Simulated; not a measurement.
Results of PBE-D4 (PAW) for pyrite RuS2.

Run with plane-wave cutoff 500 eV, 6×6×6 k mesh, gaussian smearing 0.02 eV, no spin polarisation, scalar-relativistic PAW data made under PBE.

Cell (relaxed at this level; an interatomic distance lies near a switch of the D4 dispersion term, which can move the cell):

RuS2 is taken in the cubic space group Pa-3 (No. 205), Pearson symbol cP12. Conventional cell: a = 5.602 Å, b = 5.602 Å, c = 5.602 Å, α = 90.00°, β = 90.00°, γ = 90.00°. Ru on 4a has 6 S at 2.345 Å (octahedral). S on 8c sees 1 S at 2.198 Å and 3 Ru at 2.345 Å (tetrahedral). (Neighbours: up to the widest gap in distance over summed covalent radii, below 1.35, at either atom; cation-cation and far metal-metal contacts left out.)

Task: What does this level give for the band gap?

Result: 
- band gap = 0.59 eV (on the SCF k mesh)

Spin–orbit coupling is not included.

Static lattice: no zero-point or thermal effects.
